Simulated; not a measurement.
fcc Ni was calculated with HSE06 (PAW).

Numerical settings: plane-wave cutoff 500 eV, 12×12×12 k mesh, Fermi–Dirac smearing 0.1 eV, spin-polarised with parallel moments, scalar-relativistic PAW data made under PBE.

The cell is the one relaxed with r²SCAN: a = b = c = 3.479 Å, α = β = γ = 90.00°.

Task: What does this level give for the magnetic moment per atom (the cell's total over its atoms)?

Result: 
- magnetic moment per atom (the cell's total over its atoms): 0.82 μB

The run finds no gap.

Note: the magnetic order was assumed, not searched for or taken from measurement; hybrids on metals are sensitive to the k mesh and can open a false gap; cell and atoms aren't relaxed at this level (pressure 4.3 GPa).

Moments are spin moments.

Static lattice: no zero-point or thermal effects.
